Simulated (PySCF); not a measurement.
One of the candidates below gave these computed data.

All candidates are C6H8.

* Rotational structure: rotational constants A, B, C: 26.807, 1.360, 1.294 GHz [GFN2-xTB]
* 13C NMR: chemical shifts (computed TMS as zero) by class: 145.7 (2 C), 142.6 (2 C), 125.6 (2 C) ppm [GIAO PBE0/pcSseg-1]
* 1H NMR: chemical shifts (computed TMS as zero) by class: 6.65 (2 H), 6.44 (2 H), 5.57 (2 H), 5.47 (2 H) ppm [GIAO PBE0/pcSseg-1]
* Dipole: 0.00 D [PBE0/pcSseg-1]

The electronic properties come from PySCF, for the isolated species, density fitting. Levels stand in brackets. Geometry: GFN2-xTB, one conformer, isolated molecule. Each NMR value is the plain mean over a class of atoms that symmetry, rotation or inversion makes alike.

Task: Which candidate is it?
A. `C=C1CCC1=C`
B. `C#C/C=C\CC`
C. `C=C/C=C/C=C`
D. `C1=C[C@@H]2C[C@@H]2C1`

Result: C. It is `C=C/C=C/C=C`. Numbering: `[CH2:1]=[CH:2]/[CH:3]=[CH:4]/[CH:5]=[CH2:6]`. Its formula, C6H8, gives 3 degrees of unsaturation: 0 rings and 3 π bonds in the structure found. 6 carbons fall into 3 classes; from least to most shielded: alkene CH carbon [C2/C5] (145.7 ppm, 2 C), alkene CH carbon [C3/C4] (142.6 ppm, 2 C), terminal =CH2 carbon [C1/C6] (125.6 ppm, 2 C). Hydrogen classes from least to most shielded: 2 H on 2 alkene CH carbons, C2/C5 (6.65 ppm), 2 H on 2 alkene CH carbons, C3/C4 (6.44 ppm), 2 H on 2 terminal =CH2 carbons, C1/C6 (5.57 ppm), 2 H on 2 terminal =CH2 carbons, C1/C6 (5.47 ppm). The vanishing dipole is forced by symmetry. The optimised geometry has point group C2h and is an asymmetric top.

The others, at the same levels:
- `C=C1CCC1=C` fails: its computed 13C shifts are 155.4 (2 C), 111.2 (2 C), 28.5 (2 C) ppm, 1H shifts are 5.68 (2 H), 5.16 (2 H), 2.66 (4 H) ppm and rotational constant A is 5.045 GHz (against 26.807 GHz).
- `C#C/C=C\CC` fails: it has 6 carbon classes against 3; its computed 13C shifts are 158.5 (1 C), 113.8 (1 C), 92.5 (1 C), 84.7 (1 C), 29.6 (1 C), 15.9 (1 C) ppm, 1H shifts are 6.30 (1 H), 5.68 (1 H), 2.89 (1 H), 2.58 (2 H), 1.08 (3 H) ppm and rotational constant A is 7.606 GHz (against 26.807 GHz).
- `C1=C[C@@H]2C[C@@H]2C1` fails: it has 6 carbon classes against 3; its computed 13C shifts are 143.9 (1 C), 135.7 (1 C), 41.0 (1 C), 28.3 (1 C), 19.9 (1 C), 18.7 (1 C) ppm, 1H shifts are 6.25 (1 H), 5.53 (1 H), 2.74 (1 H), 2.45 (1 H), 1.85 (1 H), 1.63 (1 H), 0.85 (1 H), -0.37 (1 H) ppm and rotational constant A is 6.391 GHz (against 26.807 GHz).

Each candidate is one conformer, not necessarily the lowest. Dipoles, sizes and rotational constants follow the conformer. The torsions of the flexible species, by atom-mapped SMILES:
- `[CH2:1]=[CH:2]/[CH:3]=[CH:4]/[CH:5]=[CH2:6]`: C1–C2–C3–C4 180°, C3–C4–C5–C6 180°
- `[CH:1]#[C:2]/[CH:3]=[CH:4]\[CH2:5][CH3:6]`: C3–C4–C5–C6 122°

The conformers of `C1=C[C@@H]2C[C@@H]2C1` aren't listed.

Run times: 7 timed runs behind this (inputs of 14 atoms) needed 13 to 27 s of wall time each (median 23 s), on one thread of Intel Xeon at 2.6 GHz (where recorded). Some hosts were shared with other jobs, which can slow a run.
